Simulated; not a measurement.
Results of r²SCAN+rVV10 (plane waves, PAW) for antifluorite Cu₂Se (high-temperature phase).

Run with plane-wave cutoff 560 eV, 16×16×16 k mesh, Fermi–Dirac smearing 0.05 eV, no spin polarisation, scalar-relativistic PAW data made under PBE.

Computed at the level's own relaxed cell.

### Question
What does this level give for the lattice parameter a?

### Answer

lattice parameter a: 5.747 Å

Note: symmetry holds this phase in the static calculation, where it need not be a minimum; the relaxation could not lower the start's symmetry, so the cell can be a saddle point above a distorted one.

Computed values are for the static lattice.

The result took about 2.6 core-minutes (a rough figure).
